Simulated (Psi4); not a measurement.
# FLi (SMILES [Li][F]): a first try and a second

Wanted: a structure relaxation of FLi, FNO-QCISD(T)/DZ (Cartesian functions, occ tolerance 3e-05).

The calculation is run with Psi4 1.11.

## Step 1: Starting point

The species is FLi (2 atoms), typed as a singlet with charge 0. As SMILES, `[Li][F]`. The shape comes from a force field and isn't a relaxed structure. The run starts from this shape.

Bond lengths: Li1–F2 1.748 Å.

## Step 2: Try one

Contents of calc.py:

```python
import psi4

psi4.set_memory('1600 MB')
psi4.set_num_threads(1)
psi4.core.set_output_file('fli.out', False)

molecule = psi4.geometry("""
1 1
Li    -0.730100     0.214700    -0.384700
F      0.759600    -0.274900     0.388700
""")

psi4.set_options({
    'scf_type': 'pk',
    'occ_tolerance': 3e-05,
    'geom_maxiter': 50,
})

energy_value = psi4.optimize('fno-qcisd(t)/DZ', molecule=molecule)
print(f'total energy {energy_value:.8f} hartree = {energy_value * 27.211386:.5f} eV')
print(molecule.to_string(dtype='xyz', units='Angstrom'))
```

Launch:

```bash
python calc.py
```

stdout:

```text
qcelemental.exceptions.ValidationError: Inconsistent or unspecified chg/mult: sys chg: None, frag chg: [1.0], sys mult: None, frag mult: [1]
```

Wall time 0.69 s (1 thread of Intel Xeon 6975P-C (Granite Rapids), shared host); peak memory 0.13 GiB.

## Step 3: Diagnosis

The input was rejected.

The telling line is `qcelemental.exceptions.ValidationError: Inconsistent or unspecified chg/mult: sys chg: None, frag chg: [1.0], sys mult: None, frag mult: [1]`. What is wrong: charge and multiplicity as typed don't fit the electron count or the species meant. To mend it: charge 0 in place of 1.

## Step 4: Second attempt

Contents of run.py:

```python
import psi4

psi4.set_memory('1600 MB')
psi4.set_num_threads(1)
psi4.core.set_output_file('run.log', False)

mol = psi4.geometry("""
Li    -0.730100     0.214700    -0.384700
F      0.759600    -0.274900     0.388700
""")

psi4.set_options({
    'scf_type': 'pk',
    'occ_tolerance': 3e-05,
    'geom_maxiter': 50,
})

e_tot = psi4.optimize('fno-qcisd(t)/DZ')
print('E =', round(e_tot, 9))
print(mol.to_string(dtype='xyz', units='Angstrom'))
```

Launch:

```bash
python run.py
```

run.log (excerpt; [...] marks lines left out):

```text
[...]
  @RHF Final Energy:  -106.95763636348114
[...]
    Final optimized geometry and variables:
    Molecular point group: c2v
    Full point group: C_inf_v
    Geometry (in Angstrom), charge = 0, multiplicity = 1:
    LI           0.000000000000    -0.000000000000    -1.213215127904
    F           -0.000000000000     0.000000000000     0.407870086026
[...]
```

On the terminal:

```text
Some dependencies such as QCElemental have not yet finished migration to pydantic v2. If issues are encountered please downgrade pydantic or upgrade QCElemental as appropriate
Optimizer: Optimization complete!
E = -107.111067653
2
0 1 FLi
Li                    0.000000000000     0.000000000000    -1.213215127904
F                     0.000000000000     0.000000000000     0.407870086026
```

Run time: 28 s. Hardware: 1 thread of Intel Xeon 6975P-C (Granite Rapids), shared host; peak memory 0.22 GiB.

Steps, from the record of the run:

```
step  energy from the first frame kept (eV)  largest force (eV/Å)
   0                                 0.0000                1.3746
   1                                -0.0858                0.5430
   2                                -0.0958                0.2227
   3                                -0.0972                0.0736
   4                                -0.0974                0.0267
   5                                -0.0974                0.0094
```

After the run. Bond lengths: Li1–F2 1.621 Å.

## Step 5: Outcome

At FNO-QCISD(T)/DZ (Cartesian functions, occ tolerance 3e-05):

| quantity | value |
| --- | --- |
| total energy at the end | -107.11107 Eh |
| correlation energy | -153.5 mEh |
| bond length | 1.621 Å |
| T1 diagnostic | 0.019 |

**Reading.** The optimisation took 6 steps and changed the energy by -0.097 eV.
